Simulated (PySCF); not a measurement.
# Structure revision by computed shifts

A compound C5H6O gives the data below (simulated from a calculation) and was assigned the structure `C=CCC=C=O`.

13C{1H} NMR (computed): δ 187.0 (C), 186.1 (C), 142.4 (CH), 55.9 (CH2), 17.8 (CH3).

1H NMR (400 MHz, computed): δ 5.91 (s, 1H), 3.19 (s, 2H), 2.48 (s, 3H).

- coordinates at the GFN2-xTB level
- NMR shieldings at PBE0/pcSseg-1/GIAO
- code: PySCF 2.14.0 with density-fitted response routines
- fast rotation and ring inversion assumed for equivalent nuclei, relativity neglected, one computed conformer, no solvent

Scale: 1H (σref 31.72) and 13C (σref 186.93) against TMS (reference shieldings calculated alike).

Q: Compare with the shifts computed for the proposed structure, pairing carbons in order of shift.

A: Atoms are numbered as in `[CH2:1]=[CH:2][CH2:3][CH:4]=[C:5]=[O:6]`; H(Xn) means a hydrogen on atom n.

```
atom  computed for proposal  given list  difference
  C5                  203.9       187.0       +16.9
  C2                  148.8       186.1       -37.3
  C1                  120.0       142.4       -22.4
  C3                   31.7        55.9       -24.2
  C4                   18.7        17.8        +0.9
```

The rms difference is 23.5 ppm and the largest -37.3 ppm at C2 (alkene CH). The carbon types in order of shift don't match either: C, CH, CH2, CH2, CH for the proposal against C, C, CH, CH2, CH3 in the data. The proposal doesn't fit.

Q: Which isomer fits?

A: `CC1=CC(=O)C1`.

1. Carbon types of the structure: 2 × C, 1 × CH, 1 × CH2, 1 × CH3, which accounts for all hydrogens.
2. δC 187.0: ketone carbonyl carbon; the double bond to the heteroatom, with no lone-pair donor beside it, deshields it most.
3. δC 186.1: β carbon of a C=C–C=O unit; conjugation with the carbonyl draws π density from the β position.
4. δC 142.4: α carbon of a C=C–C=O unit; the olefinic region.
5. δH 2.48: hydrogen on an allylic methyl carbon; allylic position.

Other isomers checked: C1=COC=CC1 (rms 36.9 ppm); Cc1ccoc1 (rms 38.7 ppm).

The data come from this structure; uniqueness wasn't tested.

Shifts are as computed. Against solution values, carbons near 30 ppm lie about +3 ppm off and those near 130 ppm about +5 ppm (rms about the fit 2.1 ppm; single classes can miss by 10 ppm). Of 1328 compounds with measured shifts, 309 miss one by over three times the rms of a fit or turn the order of signals round; such compounds aren't used in these exercises. Signals without a measured value on file couldn't be tested in this way; 1H shifts scatter by 0.2 ppm about their fit, and single ones miss by 0.5 ppm. Multiplicities follow the n + 1 count of equivalent neighbours, as no J values were calculated; m marks all less simple cases, F and P coupling included.

Cost: 4 timed runs behind this (PBE0/pcSseg-1 NMR shielding; inputs of 12 atoms) took 11 to 22 s of wall time each, on one thread of Arm Neoverse V2 (where recorded). Some hosts were shared, so the times are rough.
